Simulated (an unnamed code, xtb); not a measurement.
## C3H6ClF: which of two isomers lies lower

Structure a is `CC(C)(F)Cl`, a singlet and structure b is `C[C@H](F)CCl`, a singlet. Both are isolated molecules in the gas phase, relaxed with PBE0-D3(BJ)/def2-SVP; each stands in its lowest conformer found.

Energies in hartree; the thermal terms are from PBE0-D3(BJ)/def2-SVP harmonic frequencies (ideal gas, rigid rotor, one conformer each, 298.15 K, 1 atm) and include the zero-point energy:

```
                              a           b
E, CCSD(T)/def2-SVP  −676.550897  −676.541321
    E, MP2/def2-SVP  −676.479030  −676.468457
  E, MP2/def2-TZVPP  −677.106398  −677.097513
  zero-point energy     0.086662     0.087881
       H(298 K) − E     0.093469     0.094664
       G(298 K) − E     0.057491     0.058061
```

Question: Correct the CCSD(T) difference for the basis set by the MP2 change, then work out ΔE, ΔE₀, ΔH and ΔG for a → b in kJ/mol (1 Eh = 2625.50 kJ/mol) and the equilibrium ratio [b]/[a].

Answer: 1. Differences b − a: CCSD(T) +0.009576, MP2 in the small set +0.010573, MP2 in the large set +0.008885 Eh.
2. ΔE = +0.009576 + (+0.008885 − (+0.010573)) = +0.007888 Eh = +20.71 kJ/mol.
3. ΔE₀ = ΔE + ΔZPE = +0.007888 + (+0.001219) Eh = +23.91 kJ/mol.
4. ΔH = ΔE + (+0.001195) Eh = +23.85 kJ/mol.
5. ΔG = ΔE + (+0.000570) Eh = +22.21 kJ/mol, so ΔS = (ΔH − ΔG)/T = +5.5 J/(mol K).
6. kT = 0.9442 mEh, so K = [b]/[a] = exp(−ΔG/kT) = exp(−8.96) ≈ 1.3 × 10^−4.

Structure a is favoured at this temperature. An error of 4 kJ/mol in ΔG would change K by a factor of 5. Mirror images and further conformers aren't counted.

As drawn, both hold the same kinds of bond in the same numbers. Structure a has 2 methyl groups, b 1.

Other levels gave ΔE = +20.7 (GFN2-xTB); +28.6 (HF/STO-3G, GFN2-xTB geometries); +30.3 (r2SCAN-D4/def2-SVP, GFN2-xTB geometries); +24.5 (PBE0-D3(BJ)/def2-SVP); +14.9 (HF/def2-SVP); +27.8 (MP2/def2-SVP); +25.1 (CCSD(T)/def2-SVP) kJ/mol. The correlated steps freeze 9 core orbitals. Programs: unnamed code, xtb 6.7.1.

Wall times with 11 atoms in the input: unnamed code (12 runs), 0.16 s to 1.9 min each. They ran on 2 threads of Arm Neoverse V1. Each time covers all that its run computed. The hosts were shared, so the times are rough. The unnamed code was a development build.
